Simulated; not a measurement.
in.yaml

```yaml
crystal:
  periodic: [false, false, false]
  atoms:
    - {symbol: B, position_ang: [0.000011, -0.291092, 0.899812]}
    - {symbol: O, position_ang: [-0.000019, -0.173108, -0.396080]}
    - {symbol: Si, position_ang: [0.000004, -0.110415, -2.229008]}
    - {symbol: H, position_ang: [0.000003, 0.574615, 1.725275]}
basis:
  gaussian: {orbitals: cc-pVDZ}
magnetization: {spin_polarized: false, initial_magnetization: 2}
hamiltonian: {xc: hf}
output: {orbitals: {seedname: orbitals}}
```

```sh
$ dft run in.yaml --threads 1 --pin off --events-out ev --progress --plain --max-ram 2393MiB
```

The program prints:

```
488 factors; integrals over basis functions are off by at most 9.0e-4 eV
mean field evaluation 1: about -10582.7179 eV, gradient 2.9e1 eV
mean field evaluation 2: about -10582.7853 eV, gradient 3.0e1 eV
mean field evaluation 4: about -10585.1882 eV, gradient 3.2e0 eV
mean field evaluation 8: about -10585.3097 eV, gradient 5.9e-1 eV
mean field evaluation 16: about -10585.3156 eV, gradient 1.3e-5 eV
mean field evaluation 32: about -10585.2480 eV, gradient 2.4e-1 eV
mean field evaluation 64: about -10585.0558 eV, gradient 1.7e0 eV
mean field evaluation 96: about -10581.3542 eV, gradient 1.2e1 eV
mean field evaluation 128: about -10585.3149 eV, gradient 3.0e-1 eV
mean field -10585.31561924 eV, -389.0031740223 hartree, gradient 4.1e-6 eV, S^2 2.000000; 3 other end points of the search recorded, 0 dependent functions left out
reference -10585.31561924 eV, -389.0031740223 hartree; 15, 13 occupied and 36, 38 virtual orbitals, 488 factors
Total energy: -10585.31561924 eV, -389.0031740223 hartree
```

Ran on 1 thread of Intel Xeon, shared host: 3.2 s wall, 0.09 GiB peak host memory.
